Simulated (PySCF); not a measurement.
# CHO2 (SMILES [O]C=O) at 6 levels

Wanted: a comparison of 6 runs (U-wB97X-V/STO-3G, UB2PLYP/STO-3G, UPBE0/STO-3G, USVWN5/STO-3G, UCCSDT/STO-3G, UCCSD(T)/STO-3G) of CHO2. Input form: a Python script.

The results are computed with PySCF 2.14.0.

3 further runs of the same task are left out: 1 that didn't finish, 2 set aside as unsound or not needed.

## 1. The structure to begin with

CHO2: 4 atoms, total charge 0, spin state doublet. As SMILES, `[O]C=O`. The C2–O3 distance was set to 1.822 Å, away from the relaxed value.

Bond lengths: O1–C2 1.215 Å, C2–H4 1.171 Å. Angles: O1–C2–H4 107.1°. A long bond or contact: C2–O3 1.822 Å.

## 2. The energy at U-wB97X-V/STO-3G (run 1)

File job.py:

```python
from pyscf import gto, dft

mol = gto.Mole()
mol.atom = '''
O       -1.648566       0.368928       0.448402
C       -0.513966       0.231028       0.037502
O        1.014500      -0.755200       0.138000
H       -0.324666       1.081328      -0.744798
'''
mol.max_memory = 1860
mol.verbose = 3
mol.charge = 0
mol.basis = 'sto-3g'
mol.spin = 1
mol.build()

calc0 = dft.UKS(mol, xc='wb97x-v')
calc0.grids.level = 5
calc0.conv_tol = 1e-10
calc0.nlcgrids.level = 1
calc0.kernel()
if not calc0.converged:
    calc0 = calc0.newton().run(calc0.mo_coeff, calc0.mo_occ)

e_final = calc0.e_tot
print('Final energy', e_final)
```

Launch:

```
OMP_NUM_THREADS=1 python job.py
```

The log of the run:

```text
WARN: HOMO -0.273338436360207 >= LUMO -0.273338436360205

converged SCF energy = -186.375517091729  <S^2> = 0.80421651  2S+1 = 2.0535009
Final energy -186.3755170917291
```

Run time: 24 s. Hardware: 1 thread of Arm Neoverse V2, shared host; peak memory 0.19 GiB.

## 3. The energy at UB2PLYP/STO-3G (run 2)

File start.xyz:

```xyz
4

O     -1.648566     0.368928     0.448402
C     -0.513966     0.231028     0.037502
O      1.014500    -0.755200     0.138000
H     -0.324666     1.081328    -0.744798
```

File job.py:

```python
from pyscf import gto, dft, mp

system = gto.M(
    atom='start.xyz',
    max_memory=1860,
    spin=1,
    verbose=3,
    basis='sto-3g',
)

calc0 = dft.UKS(system)
calc0.xc = '0.53*HF + 0.47*B88, 0.73*LYP'
calc0.conv_tol = 1e-10
calc0.grids.level = 5
calc0.kernel()
if not calc0.converged:
    calc0 = calc0.newton().run(calc0.mo_coeff, calc0.mo_occ)

pt = mp.MP2(calc0, frozen=3).run()
e_tot = calc0.e_tot + 0.27 * pt.e_corr
print('PT2 part  %.8f' % (0.27 * pt.e_corr))
print('Final energy', e_tot)
```

Launch:

```
OMP_NUM_THREADS=1 python job.py
```

The log of the run:

```text
WARN: HOMO -0.272208642117858 >= LUMO -0.272208642117856

converged SCF energy = -186.11807183732  <S^2> = 0.9474817  2S+1 = 2.1885901
E(UMP2) = -186.332842786861  E_corr = -0.214770949541648
E(SCS-UMP2) = -186.336785688658  E_corr = -0.218713851338577
PT2 part  -0.05798816
Final energy -186.17605999369601
```

Wall time 6 s (1 thread of Arm Neoverse V2, shared host); peak memory 0.19 GiB.

Runs 3 to 5 aren't shown in full; the table further down has their settings and results.

## 4. A single-point energy at UCCSD(T)/STO-3G (run 6)

File run.py:

```python
from pyscf import gto, cc

mol = gto.M(
    atom='O -1.648566 0.368928 0.448402; C -0.513966 0.231028 0.037502; O 1.014500 -0.755200 0.138000; H -0.324666 1.081328 -0.744798',
    basis='sto-3g',
    verbose=3,
    spin=1,
    max_memory=1860,
    charge=0,
)

mf = mol.UHF()
mf.conv_tol = 1e-10
mf.kernel()
if not mf.converged:
    mf = mf.newton().run(mf.mo_coeff, mf.mo_occ)

mycc = cc.CCSD(mf, frozen=3)
mycc.kernel()
e_t = mycc.ccsd_t()
e_final = mycc.e_tot + e_t
print('E = %.10f Eh' % e_final)
```

Launch:

```
OMP_NUM_THREADS=1 python run.py
```

The log of the run:

```text
converged SCF energy = -185.499147620265  <S^2> = 0.83867154  2S+1 = 2.0867885
E(UCCSD) = -185.7049811106492  E_corr = -0.2058334903837401
UCCSD(T) correction = -0.00919903736581713
E = -185.7141801480 Eh
```

It took 1.1 s on 1 thread of Arm Neoverse V2, shared host; peak memory 0.12 GiB.

## 5. All runs side by side

| run | level | nlc grid | frozen core orbitals | energy (Eh) | dipole moment (D) of the reference | HOMO energy (eV) | LUMO energy (eV) | wall time |
| --- | --- | --- | --- | --- | --- | --- | --- | --- |
| 1 | U-wB97X-V/STO-3G | 1 | – | -186.375517 | 0.68 | -6.94 | 3.55 | 24 s |
| 2 | UB2PLYP/STO-3G | – | 3 | -186.176060 | 0.77 | -6.17 | 3.64 | 6 s |
| 3 | UPBE0/STO-3G | – | – | -186.244678 | 0.73 | -4.43 | 1.05 | 5.1 s |
| 4 | USVWN5/STO-3G | – | – | -184.973035 | 0.76 | -2.24 | -1.90 | 2.8 s |
| 5 | UCCSDT/STO-3G | – | 3 | -185.716905 | 0.86 | -8.60 | 6.99 | 4.2 s |
| 6 | UCCSD(T)/STO-3G | – | 3 | -185.714180 | 0.86 | -8.60 | 6.99 | 1.1 s |

## 6. Results

| quantity | value |
| --- | --- |
| run 6: total energy | -185.71418 Eh |
| run 6: dipole moment (Hartree–Fock density) | 0.86 D |
| run 6: HOMO energy (Hartree–Fock orbitals) (highest over α and β) | -8.60 eV |
| run 6: LUMO energy (Hartree–Fock orbitals) (lowest over α and β) | 6.99 eV |
| run 6: correlation energy (3 core orbitals frozen) | -215.0 mEh |
| run 6: (T) correction | -9.20 mEh |
| run 6: ⟨S²⟩ of the reference determinant | 0.839 |
| run 6: T1 diagnostic | 0.046 |

What this shows: Over runs 1, 2, 3, 4 the dipole moment (its size) runs from 0.68 D (U-wB97X-V/STO-3G) to 0.77 D (UB2PLYP/STO-3G). A double hybrid's value is that of its SCF part. Totals of different functionals can't be ranked against each other. In runs 1, 2, 3, 4, 5, 6 the basis is minimal, so the values are rough. Spin contamination of the reference: run 2 ⟨S²⟩ = 0.95. All runs together took 43 s, the longest 24 s.
